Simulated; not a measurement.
**H2S2: vertical spin-state energies, by script**

Which spin state of H2S2 lies lowest at this geometry? Wanted for H2S2: vertical spin-state energies.

Program: an electronic-structure code through its Python package. Level of theory: CCSD(T)/cc-pVDZ. These are calculated values, not measurements.

### 1 The system

Bond lengths: S1–S2 2.110 Å, S1–H3 1.373 Å, S2–H4 1.300 Å. Angles: S1–S2–H4 100.0°, S2–S1–H3 95.6°.

The script holds or builds the structure itself.

### 2 The code

Contents of h2s2_spin.py:

```python
"""Gap between spin states of H2S2 at one geometry."""

import dft as az

BASIS_SET = "cc-pVDZ"
LEVEL = "ccsd_t"

geometry_ang = [
    ("S", (0.8486, -0.8313, 0.1849)),
    ("S", (0.0726, 1.1242, 0.0275)),
    ("H", (-0.2432, -1.3571, 0.8312)),
    ("H", (-0.6225, 1.0039, -1.0639)),
]
molecule = az.Crystal.molecule()
for symbol, xyz in geometry_ang:
    molecule = molecule.atom(symbol, xyz)

base = molecule.calculation().basis(gaussian=BASIS_SET).correlation(LEVEL, electrons="valence")
found = {}
for unpaired in [0, 2]:
    data = base.spin("collinear", total=unpaired).run().report
    s = unpaired / 2
    found[unpaired] = data["free_energy_ev"]
    print(f"2S+1 = {unpaired + 1}: E = {found[unpaired]:.5f} eV, <S^2> = {abs(data['mean_field']['state']['spin_squared']):.3f} (pure state {s * (s + 1):.2f})")
lowest = min(found, key=found.get)
for unpaired, e in found.items():
    print(f"multiplicity {unpaired + 1}: {(e - found[lowest]):.3f} eV above the lowest")
```

### 3 What the engine is handed

The engine receives this input (first run):

```yaml
crystal:
  periodic: [false, false, false]
  atoms:
    - { symbol: S, position_ang: [0.8486, -0.8313, 0.1849] }
    - { symbol: S, position_ang: [0.0726, 1.1242, 0.0275] }
    - { symbol: H, position_ang: [-0.2432, -1.3571, 0.8312] }
    - { symbol: H, position_ang: [-0.6225, 1.0039, -1.0639] }
basis:
  gaussian:
    orbitals: cc-pVDZ
magnetization:
  spin_polarized: true
  initial_magnetization: 0.0
correlation:
  method: ccsd_t
  electrons: valence
```

### 4 Launch

Started as:

```
$ python h2s2_spin.py
```

Output:

```text
2S+1 = 1: E = -21674.74490 eV, <S^2> = 0.000 (pure state 0.00)
2S+1 = 3: E = -21670.63928 eV, <S^2> = 2.024 (pure state 2.00)
multiplicity 1: 0.000 eV above the lowest
multiplicity 3: 4.106 eV above the lowest
```

Run time: 12 s. Hardware: 1 thread of Arm Neoverse V1, shared host; peak memory 0.18 GiB.

### 5 Inputs of later runs

The engine's inputs for the other runs:

Run 2, against run 1:

```diff
@@ -13 +13 @@
-  initial_magnetization: 0.0
+  initial_magnetization: 2.0
```

Lines on the test bed's own set-up are left out of the output.

### 6 Run by run

The 2 runs, in the order started:

```
run  2S+1  energy from run 1 (eV)  <S²>  iterations in all  CPU time (s)
  1     1                  0.0000  0.00                 17           1.1
  2     3                  4.1056  2.02                494            11
```

### 7 What came out

```
        quantity             value
   runs compared                 2
          lowest  run 1 (2S+1 = 1)
next above it by          4.106 eV
```

In words: In order: multiplicity 1 (+0.00 eV) and multiplicity 3 (+4.11 eV), all at the one geometry. The geometry is a force-field or estimated start, not a minimum of this method, and the basis set is short of its limit. All parts are taken at fixed geometry, without zero-point energy.
